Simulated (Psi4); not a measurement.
**MN15/def2-SVP (sweep point 6) run of [CHO3]− (bicarbonate)**

Aim: the vertical ionisation energy of [CHO3]− (bicarbonate) at MN15/def2-SVP (sweep point 6), from 2 runs. The job is set up through a Python script.

Program for the calculation: Psi4 1.11.

**1. The molecule**

[CHO3]−: 5 atoms, total charge -1, spin state singlet. As SMILES, `O=C([O-])O`. The coordinates come from a PBE0-D4/def2-TZVPD relaxation.

Bond lengths: O1–C2 1.247 Å, C2–O3 1.231 Å, C2–O4 1.429 Å, O4–H5 0.962 Å. Angles: O1–C2–O3 132.2°, O1–C2–O4 113.6°, O3–C2–O4 114.3°, C2–O4–H5 101.8°.

**2. A single-point energy at MN15/def2-SVP (sweep point 6)**

The input, run.py:

```python
import psi4

psi4.set_memory('1600 MB')
psi4.set_num_threads(1)
psi4.set_output_file('output.dat', False)

mol = psi4.geometry("""
-1 1
O      0.160900    -1.120800    -0.668400
C      0.199300    -0.303100     0.271800
O      0.625100    -0.387700     1.423300
O     -0.358100     0.971500    -0.056000
H     -0.627200     0.840200    -0.970600
symmetry c1
""")

psi4.set_options({
    'puream': True,
    'scf_type': 'pk',
    'dft_radial_points': 99,
    'dft_spherical_points': 590,
})

e_tot, wfn = psi4.energy('mn15/def2-SVP', return_wfn=True)
print(f'mn15/def2-SVP energy: {e_tot:.10f} Eh')
for k, v in sorted(psi4.core.scalar_variables().items()):
    print(f'{k:45s} {v:18.10f}')
```

The run is started by

```sh
python run.py
```

output.dat:

```text
Psi4 1.11 release

   => Loading Basis Set <=

    Name: DEF2-SVP
    Role: ORBITAL
    Keyword: BASIS

         ---------------------------------------------------------
                                   SCF
                              RKS Reference
                        1 Threads,   1525 MiB Core
         ---------------------------------------------------------

  ==> Geometry <==

    Molecular point group: c1
    Full point group: C1

    Geometry (in Angstrom), charge = -1, multiplicity = 1:

       Center              X                  Y                   Z               Mass
    ------------   -----------------  -----------------  -----------------  -----------------
         O            0.019838289337    -0.934224901335    -0.889119525282    15.994914619570
         C            0.058238289337    -0.116524901335     0.051080474718    12.000000000000
         O            0.484038289337    -0.201124901335     1.202580474718    15.994914619570
         O           -0.499161710663     1.158075098665    -0.276719525282    15.994914619570
         H           -0.768261710663     1.026775098665    -1.191319525282     1.007825032230

  Running in c1 symmetry.

[... 80 lines left out ...]
    Weights Tolerance      =       1.00E-15
[... 49 lines left out ...]
   @RKS iter SAD:  -263.28706615024191   -2.63287e+02   0.00000e+00
[... 1 line left out ...]
   @RKS iter   2:  -263.52981740998700    1.17898e-01   1.80404e-02 DIIS/ADIIS
[... 1 line left out ...]
   @RKS iter   4:  -263.95359127537210   -3.35138e-03   5.12547e-04 DIIS/ADIIS
[... 1 line left out ...]
   @RKS iter   6:  -263.95394348756327   -6.09868e-05   3.58049e-05 DIIS
[... 1 line left out ...]
   @RKS iter   8:  -263.95394545759962   -9.45801e-07   1.83633e-06 DIIS
[... 1 line left out ...]
  Energy and wave function converged.
[... 25 lines left out ...]

    Final Occupation by Irrep:
              A
    DOCC [    16 ]
    NA   [    16 ]
    NB   [    16 ]

  @RKS Final Energy:  -263.95394546860661

   => Energetics <=

    Nuclear Repulsion Energy =            113.4955340107080701
    One-Electron Energy =                -596.5592012834387106
    Two-Electron Energy =                 237.2918857712399188
    DFT Exchange-Correlation Energy =     -18.1821639671159083
    Empirical Dispersion Energy =           0.0000000000000000
    VV10 Nonlocal Energy =                  0.0000000000000000
    Total Energy =                       -263.9539454686066051

Computation Completed

Properties will be evaluated at   0.000000,   0.000000,   0.000000 [a0]

Properties computed using the SCF density matrix

 Multipole Moments:

 ------------------------------------------------------------------------------------
     Multipole            Electronic (a.u.)      Nuclear  (a.u.)        Total (a.u.)
 ------------------------------------------------------------------------------------

 L = 1.  Multiply by 2.5417464519 to convert [e a0] to [Debye]
 Dipole X            :          0.2761963           -0.7201993           -0.4440030
 Dipole Y            :         -0.3408051            0.9626795            0.6218745
 Dipole Z            :          0.4569468           -1.1166492           -0.6597023
 Magnitude           :                                                    1.0094918

 ------------------------------------------------------------------------------------

	total time  =         14 seconds =       0.23 minutes
```

The script printed:

```text
mn15/def2-SVP energy: -263.9539454686 Eh
CURRENT ENERGY                                   -263.9539454686
CURRENT REFERENCE ENERGY                         -263.9539454686
DD SOLVATION ENERGY                                 0.0000000000
DFT FUNCTIONAL TOTAL ENERGY                      -263.9539454686
DFT TOTAL ENERGY                                 -263.9539454686
DFT VV10 ENERGY                                     0.0000000000
DFT XC ENERGY                                     -18.1821639671
GRID ELECTRONS ALPHA                               16.0000000324
GRID ELECTRONS BETA                                16.0000000324
GRID ELECTRONS TOTAL                               32.0000000647
NUCLEAR REPULSION ENERGY                          113.4955340107
ONE-ELECTRON ENERGY                              -596.5592012834
PCM POLARIZATION ENERGY                             0.0000000000
PE ENERGY                                           0.0000000000
SCF ITERATION ENERGY                             -263.9539454686
SCF ITERATIONS                                      9.0000000000
SCF TOTAL ENERGY                                 -263.9539454686
TWO-ELECTRON ENERGY                               237.2918857712
XC GRID RADIAL POINTS                              99.0000000000
XC GRID SPHERICAL POINTS                          590.0000000000
XC GRID TOTAL POINTS                           278202.0000000000
```

Wall time 15 s (1 thread of AMD EPYC 7B13 (Zen 3), shared host); peak memory 0.78 GiB.

**3. Doublet neutral CHO3, same level**

The input, calc.py:

```python
import psi4

psi4.set_memory(1600000000)
psi4.set_num_threads(1)
psi4.set_output_file('output.dat', False)

mol = psi4.geometry("""
0 2
O      0.160900    -1.120800    -0.668400
C      0.199300    -0.303100     0.271800
O      0.625100    -0.387700     1.423300
O     -0.358100     0.971500    -0.056000
H     -0.627200     0.840200    -0.970600
symmetry c1
""")

psi4.set_options({
    'basis': 'def2-SVP',
    'reference': 'uks',
    'puream': True,
    'scf_type': 'pk',
    'dft_radial_points': 99,
    'dft_spherical_points': 590,
    'maxiter': 150,
})

energy_value = psi4.energy("mn15")
print(f'total energy {energy_value:.8f} hartree = {energy_value * 27.211386:.5f} eV')
```

The run is started by

```sh
python calc.py
```

output.dat, cut to the lines that bear on the results:

```text
[...]
  Running in c1 symmetry.
[...]
   @UKS iter   2:  -263.52142051448317    1.46207e-01   1.48934e-02 DIIS/ADIIS
[...]
   @UKS iter  14:  -263.82263303463128   -9.03276e-09   2.59156e-07 DIIS
[...]
   @S^2 Observed:                7.583620030E-01
[...]
  @UKS Final Energy:  -263.82263303463128
   => Energetics <=
    Nuclear Repulsion Energy =            113.4955340107080701
    One-Electron Energy =                -586.4106502112534827
    Two-Electron Energy =                 227.0249950196447060
    DFT Exchange-Correlation Energy =     -17.9325118537305741
    Empirical Dispersion Energy =           0.0000000000000000
    VV10 Nonlocal Energy =                  0.0000000000000000
    Total Energy =                       -263.8226330346312807
[...]
 Multipole Moments:
 ------------------------------------------------------------------------------------
     Multipole            Electronic (a.u.)      Nuclear  (a.u.)        Total (a.u.)
 ------------------------------------------------------------------------------------
 L = 1.  Multiply by 2.5417464519 to convert [e a0] to [Debye]
 Dipole X            :          0.4391048           -0.7201993           -0.2810945
 Dipole Y            :         -0.7594718            0.9626795            0.2032077
 Dipole Z            :          0.5060244           -1.1166492           -0.6106248
 Magnitude           :                                                    0.7022607
[...]
```

On the terminal:

```text
total energy -263.82263303 hartree = -7178.97950 eV
```

Wall time 35 s (1 thread of AMD EPYC 7B13 (Zen 3), shared host); peak memory 0.78 GiB.

**4. Results**

Level: MN15/def2-SVP (sweep point 6).

| quantity | value |
| --- | --- |
| singlet [CHO3]−: total energy | -263.95395 Eh |
| singlet [CHO3]−: HOMO energy | -1.31 eV |
| singlet [CHO3]−: LUMO energy | 8.54 eV |
| singlet [CHO3]−: HOMO–LUMO gap | 9.85 eV |
| doublet neutral CHO3: total energy | -263.82263 Eh |
| doublet neutral CHO3: dipole moment | 1.78 D |
| doublet neutral CHO3: HOMO energy (highest over α and β) | -9.95 eV |
| doublet neutral CHO3: LUMO energy (lowest over α and β) | -5.80 eV |
| doublet neutral CHO3: ⟨S²⟩ | 0.758 |
| vertical ionisation energy (to the doublet neutral) | 3.573 eV |

**Reading.** The vertical ionisation energy comes to 3.57 eV (82 kcal/mol). The negative HOMO energy of the first species, 1.31 eV, lies 2.26 eV below that difference.
